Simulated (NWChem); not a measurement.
All runs are NWChem calculations. System: phenol (C6H6O), charge 0, spin multiplicity 1, optimised in this run. Level: B3LYP/def2-SVP.

Job file:

```
start mol
memory heap 200 mb stack 900 mb global 1100 mb
geometry units angstroms
  O     -0.413504    -2.259487     0.000000
  C     -0.156163    -0.922648     0.000000
  C     -1.235721    -0.044691     0.000000
  C     -1.013033     1.318171     0.000000
  C      0.278777     1.819611     0.000000
  C      1.351756     0.946319     0.000000
  C      1.139547    -0.420900     0.000000
  H      0.416253    -2.751715     0.000000
  H     -2.234307    -0.451831     0.000000
  H     -1.854831     1.994557     0.000000
  H      0.447678     2.885662     0.000000
  H      2.362329     1.327553     0.000000
  H      1.979937    -1.103498     0.000000
  symmetry group Cs
end
basis spherical
  * library def2-svp
end
dft
  xc b3lyp
  semidirect memsize 60000000 filesize 0
  iterations 100
end
driver
  maxiter 80
end
task dft optimize
```

Output (cleaned and shortened):

```
             Northwest Computational Chemistry Package (NWChem) 7.3.0
             --------------------------------------------------------

                                NWChem Input Module
                                -------------------

 Scaling coordinates for geometry "geometry" by  1.889725989
 (inverse scale =  0.529177249)

 Turning off AUTOSYM since
 SYMMETRY directive was detected!

          ------
          auto-z
          ------

                             Geometry "geometry" -> ""
                             -------------------------

 Output coordinates in angstroms (scale by  1.889725989 to convert to a.u.)

  No.       Tag          Charge          X              Y              Z
 ---- ---------------- ---------- -------------- -------------- --------------
    1 O                    8.0000    -0.41350410    -2.25948708     0.00000000
    2 C                    6.0000    -0.15616310    -0.92264808     0.00000000
    3 C                    6.0000    -1.23572110    -0.04469108     0.00000000
    4 C                    6.0000    -1.01303310     1.31817092     0.00000000
    5 C                    6.0000     0.27877690     1.81961092     0.00000000
    6 C                    6.0000     1.35175590     0.94631892     0.00000000
    7 C                    6.0000     1.13954690    -0.42090008     0.00000000
    8 H                    1.0000     0.41625290    -2.75171508     0.00000000
    9 H                    1.0000    -2.23430710    -0.45183108     0.00000000
   10 H                    1.0000    -1.85483110     1.99455692     0.00000000
   11 H                    1.0000     0.44767790     2.88566192     0.00000000
   12 H                    1.0000     2.36232890     1.32755292     0.00000000
   13 H                    1.0000     1.97993690    -1.10349808     0.00000000

 Effective nuclear repulsion energy (a.u.)     272.6300119446

            Nuclear Dipole moment (a.u.)
            ----------------------------
        X                 Y               Z
 ---------------- ---------------- ----------------
     0.0000000000    -0.0000000000     0.0000000000

      Symmetry information
      --------------------

 Group name             Cs
 Group number              2
 Group order               2
 No. of unique centers    13

      Symmetry unique atoms

     1    2    3    4    5    6    7    8    9   10   11   12   13


 Summary of "ao basis" -> "" (spherical)
 ------------------------------------------------------------------------------
       Tag                 Description            Shells   Functions and Types
 ---------------- ------------------------------  ------  ---------------------
 *                          def2-svp                  on all atoms

                           NWChem Geometry Optimization
                           ----------------------------

 maximum gradient threshold         (gmax) =   0.000450
 rms gradient threshold             (grms) =   0.000300
 maximum cartesian step threshold   (xmax) =   0.001800
 rms cartesian step threshold       (xrms) =   0.001200
 fixed trust radius                (trust) =   0.300000
 maximum step size to saddle      (sadstp) =   0.100000
 energy precision                  (eprec) =   5.0D-06
 maximum number of steps          (nptopt) =   80
 initial hessian option           (inhess) =    0
 line search option               (linopt) =    1
 hessian update option            (modupd) =    1
 saddle point option              (modsad) =    0
 initial eigen-mode to follow     (moddir) =    0
[...]
   25 Bend                     4     5     6               119.21585   -0.42754
   26 Bend                     4     5    11               120.41233    0.19479
   27 Bend                     5     4    10               119.93997   -0.06346
   28 Bend                     5     6     7               120.53017    0.21081
   29 Bend                     5     6    12               120.15666   -0.03263
   30 Bend                     6     5    11               120.37182    0.23275
   31 Bend                     6     7    13               120.26798    0.00571
   32 Bend                     7     6    12               119.31317   -0.17819
   33 Torsion                  1     2     3     4         180.00000    0.00000
   34 Torsion                  1     2     3     9           0.00000    0.00000
   35 Torsion                  1     2     7     6         180.00000    0.00000
   36 Torsion                  1     2     7    13           0.00000    0.00000
   37 Torsion                  2     3     4     5           0.00000    0.00000
   38 Torsion                  2     3     4    10         180.00000    0.00000
   39 Torsion                  2     7     6     5           0.00000    0.00000
   40 Torsion                  2     7     6    12         180.00000    0.00000
   41 Torsion                  3     2     1     8         180.00000    0.00000
   42 Torsion                  3     2     7     6           0.00000    0.00000
   43 Torsion                  3     2     7    13         180.00000    0.00000
   44 Torsion                  3     4     5     6           0.00000    0.00000
   45 Torsion                  3     4     5    11         180.00000    0.00000
   46 Torsion                  4     3     2     7           0.00000    0.00000
   47 Torsion                  4     5     6     7          -0.00000    0.00000
   48 Torsion                  4     5     6    12         180.00000    0.00000
   49 Torsion                  5     4     3     9         180.00000    0.00000
   50 Torsion                  5     6     7    13         180.00000    0.00000
   51 Torsion                  6     5     4    10         180.00000    0.00000
   52 Torsion                  7     2     1     8           0.00000    0.00000
   53 Torsion                  7     2     3     9         180.00000    0.00000
   54 Torsion                  7     6     5    11         180.00000    0.00000
   55 Torsion                  9     3     4    10           0.00000    0.00000
   56 Torsion                 10     4     5    11           0.00000    0.00000
   57 Torsion                 11     5     6    12           0.00000    0.00000
   58 Torsion                 12     6     7    13           0.00000    0.00000

 ==============================================================================
                                internuclear distances
 ------------------------------------------------------------------------------
       center one      |      center two      | atomic units |  angstroms
 ------------------------------------------------------------------------------
    2 C                |   1 O                |     2.56847  |     1.35918
    3 C                |   2 C                |     2.65160  |     1.40317
    4 C                |   3 C                |     2.63582  |     1.39481
    5 C                |   4 C                |     2.64609  |     1.40025
    6 C                |   5 C                |     2.64033  |     1.39720
    7 C                |   2 C                |     2.65035  |     1.40251
    7 C                |   6 C                |     2.64180  |     1.39798
    8 H                |   1 O                |     1.82570  |     0.96612
    9 H                |   3 C                |     2.06348  |     1.09195
   10 H                |   4 C                |     2.06601  |     1.09329
   11 H                |   5 C                |     2.06404  |     1.09224
   12 H                |   6 C                |     2.06588  |     1.09321
   13 H                |   7 C                |     2.06938  |     1.09507
 ------------------------------------------------------------------------------
                         number of included internuclear distances:         13
 ==============================================================================

 ==============================================================================
                                 internuclear angles
 ------------------------------------------------------------------------------
        center 1       |       center 2       |       center 3       |  degrees
 ------------------------------------------------------------------------------
    2 C                |   1 O                |   8 H                |   109.44
    1 O                |   2 C                |   3 C                |   117.74
    1 O                |   2 C                |   7 C                |   122.58
    3 C                |   2 C                |   7 C                |   119.68
    2 C                |   3 C                |   4 C                |   119.80
    2 C                |   3 C                |   9 H                |   118.66
    4 C                |   3 C                |   9 H                |   121.53
    3 C                |   4 C                |   5 C                |   120.78
    3 C                |   4 C                |  10 H                |   119.28
    5 C                |   4 C                |  10 H                |   119.94
    4 C                |   5 C                |   6 C                |   119.22
    4 C                |   5 C                |  11 H                |   120.41
    6 C                |   5 C                |  11 H                |   120.37
    5 C                |   6 C                |   7 C                |   120.53
    5 C                |   6 C                |  12 H                |   120.16
    7 C                |   6 C                |  12 H                |   119.31
    2 C                |   7 C                |   6 C                |   119.99
    2 C                |   7 C                |  13 H                |   119.74
    6 C                |   7 C                |  13 H                |   120.27
 ------------------------------------------------------------------------------
                            number of included internuclear angles:         19
 ==============================================================================

 Task  times  cpu:       39.5s     wall:       39.5s

 Total times  cpu:       39.5s     wall:       39.5s
```
